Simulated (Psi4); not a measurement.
# PBE0/def2-TZVPP run of HNCO (isocyanic acid)

Aim: the energy change on altering one bond length of HNCO (isocyanic acid) at PBE0/def2-TZVPP, from 2 runs. 

The calculation is run with Psi4 1.11.

**1. The structure to begin with**

The species is HNCO (4 atoms), meant as a singlet with charge 0. SMILES: `N=C=O`. The coordinates come from a PBE0-D4/def2-TZVP relaxation.

Bond lengths: N1–C2 1.208 Å, C2–O3 1.161 Å, N1–H4 1.004 Å. Angles: N1–C2–O3 173.0°, C2–N1–H4 125.4°.

**2. Energy and gradient at PBE0/def2-TZVPP**

job.inp reads:

```
memory 1600 mb

molecule molecule1 {
  N      0.505000    -0.390800    -0.422600
  C     -0.462300     0.160800     0.046400
  O     -1.461800     0.645200     0.383400
  H      1.419000    -0.415200    -0.007200
  symmetry c1
}

set {
  basis                def2-TZVPP
  reference            rks
  puream               true
  e_convergence        1e-09
  d_convergence        1e-08
  scf_type             pk
  dft_radial_points    99
  dft_spherical_points 590
}

e, wfn = gradient('pbe0', return_wfn=True)
oeprop(wfn, 'DIPOLE', 'WIBERG_LOWDIN_INDICES', 'QUADRUPOLE')
```

Launch:

```console
$ psi4 -i job.inp -o job.out -n 1
```

job.out:

```text
[...]
  Running in c1 symmetry.
[...]
  Nuclear repulsion =   59.480594069378860
[...]
  Multiplicity = 1
[...]
  Nalpha       = 11
  Nbeta        = 11
[...]
    Number of basis functions: 107
[...]
   @RKS iter   1:  -168.38087733242872   -3.15928e-01   6.69608e-03 ADIIS/DIIS
[...]
   @RKS iter  11:  -168.56872980705660   -2.35900e-12   2.39149e-09 DIIS
[...]
    Orbital Energies [Eh]
    ---------------------
    Doubly Occupied:
       1A    -19.263936     2A    -14.409718     3A    -10.366907
       4A     -1.151912     5A     -0.978118     6A     -0.629103
       7A     -0.535036     8A     -0.490487     9A     -0.485450
      10A     -0.349694    11A     -0.324734
[...]
  @RKS Final Energy:  -168.56872980705660
   => Energetics <=
    Nuclear Repulsion Energy =             59.4805940693788600
    One-Electron Energy =                -346.7030709573397189
    Two-Electron Energy =                 134.6557177611070983
    DFT Exchange-Correlation Energy =     -16.0019706802028345
    Empirical Dispersion Energy =           0.0000000000000000
    VV10 Nonlocal Energy =                  0.0000000000000000
    Total Energy =                       -168.5687298070565987
[...]
  -Total Gradient:
     Atom            X                  Y                   Z
    ------   -----------------  -----------------  -----------------
       1       -0.000583654001     0.000177196328     0.000026696472
       2       -0.000161420370    -0.000022472251    -0.000153552601
       3        0.000108452911    -0.000044208291    -0.000003991661
       4        0.000637311851    -0.000110516137     0.000131191249
[...]
 Multipole Moments:
 ------------------------------------------------------------------------------------
     Multipole            Electronic (a.u.)      Nuclear  (a.u.)        Total (a.u.)
 ------------------------------------------------------------------------------------
 L = 1.  Multiply by 2.5417464519 to convert [e a0] to [Debye]
 Dipole X            :         -0.9734976            1.7679693            0.7944718
 Dipole Y            :          0.4403234           -0.5238936           -0.0835702
 Dipole Z            :          0.2735640           -0.0203745            0.2531895
 Magnitude           :                                                    0.8380181
 L = 2.  Multiply by 1.3450342976 to convert [e a0^2] to [Debye ang]
 Quadrupole XX       :        -75.1793541           64.6404802          -10.5388739
 Quadrupole XY       :         31.3343437          -31.0213098            0.3130339
[...]
```

It took 15 s on 1 thread of Intel Xeon 6975P-C (Granite Rapids), shared host; peak memory 0.58 GiB.

**3. The distorted shape: a single-point energy at PBE0/def2-TZVPP**

chno.py reads:

```python
import psi4

psi4.set_memory('1600 MB')
psi4.set_num_threads(1)
psi4.set_output_file('chno.out', False)

geom = psi4.geometry("""
0 1
N     -0.591815    -0.361520    -0.921087
C     -1.559115     0.190080    -0.452087
O     -2.558615     0.674480    -0.115087
H      1.419000    -0.415200    -0.007200
units angstrom
symmetry c1
no_reorient
no_com
""")

psi4.set_options({
    'basis': 'def2-TZVPP',
    'reference': 'rks',
    'puream': True,
    'e_convergence': 1e-09,
    'd_convergence': 1e-08,
    'scf_type': 'pk',
    'dft_radial_points': 99,
    'dft_spherical_points': 590,
})

e, wfn = psi4.energy("pbe0", return_wfn=True)
psi4.oeprop(wfn, "MAYER_INDICES", "LOWDIN_CHARGES", "WIBERG_LOWDIN_INDICES")
print('E =', round(e, 9))
```

Launch:

```console
$ python chno.py
```

chno.out:

```text
[...]
  Running in c1 symmetry.
[...]
  Nuclear repulsion =   56.547364732361487
[...]
  Multiplicity = 1
[...]
  Nalpha       = 11
  Nbeta        = 11
[...]
    Number of basis functions: 107
[...]
   @RKS iter   1:  -167.99257606634740   -1.96205e-01   7.42398e-03 ADIIS/DIIS
[...]
   @RKS iter  14:  -168.36842410102855   -5.31685e-10   4.50922e-09 DIIS
[...]
    Orbital Energies [Eh]
    ---------------------
    Doubly Occupied:
       1A    -19.274991     2A    -14.429946     3A    -10.351600
       4A     -1.157115     5A     -0.952003     6A     -0.549483
       7A     -0.490021     8A     -0.489634     9A     -0.436721
      10A     -0.324731    11A     -0.313698
[...]
  @RKS Final Energy:  -168.36842410102855
   => Energetics <=
    Nuclear Repulsion Energy =             56.5473647323614870
    One-Electron Energy =                -340.9720347739298631
    Two-Electron Energy =                 131.9037239591937407
    DFT Exchange-Correlation Energy =     -15.8474780186539022
    Empirical Dispersion Energy =           0.0000000000000000
    VV10 Nonlocal Energy =                  0.0000000000000000
    Total Energy =                       -168.3684241010285518
[...]
 Multipole Moments:
 ------------------------------------------------------------------------------------
     Multipole            Electronic (a.u.)      Nuclear  (a.u.)        Total (a.u.)
 ------------------------------------------------------------------------------------
 L = 1.  Multiply by 2.5417464519 to convert [e a0] to [Debye]
 Dipole X            :         62.4362527          -61.5055115            0.9307412
 Dipole Y            :         -6.8092071            6.7850239           -0.0241833
 Dipole Z            :         19.4876768          -19.0636082            0.4240686
 Magnitude           :                                                    1.0230827
[...]
```

The script printed:

```text
Memory set to   1.490 GiB by Python driver.
  Threads set to 1 by Python driver.
E = -168.368424101
```

Wall time 11 s (1 thread of Intel Xeon 6975P-C (Granite Rapids), shared host); peak memory 0.61 GiB.

**4. What came out**

Level: PBE0/def2-TZVPP.

| quantity | value |
| --- | --- |
| first shape: total energy | -168.56873 Eh |
| first shape: dipole moment | 2.13 D |
| first shape: HOMO energy | -8.84 eV |
| first shape: LUMO energy | 0.20 eV |
| first shape: HOMO–LUMO gap | 9.04 eV |
| first shape: largest force on an atom | 0.034 eV/Å |
| distorted shape: total energy | -168.36842 Eh |
| distorted shape: dipole moment | 2.60 D |
| distorted shape: HOMO energy | -8.54 eV |
| distorted shape: LUMO energy | -5.86 eV |
| distorted shape: HOMO–LUMO gap | 2.67 eV |
| energy change with the N1–H4 bond stretched from 1.004 to 2.209 Å | 5.451 eV |

What this shows: One bond (distorted shape) is far stretched, which a spin-restricted single reference describes badly; a broken-symmetry solution may lie lower. With the N1–H4 bond stretched from 1.004 to 2.209 Å the energy rises by 5.45 eV (526 kJ/mol). A restricted reference can't describe the breaking bond well at this length.
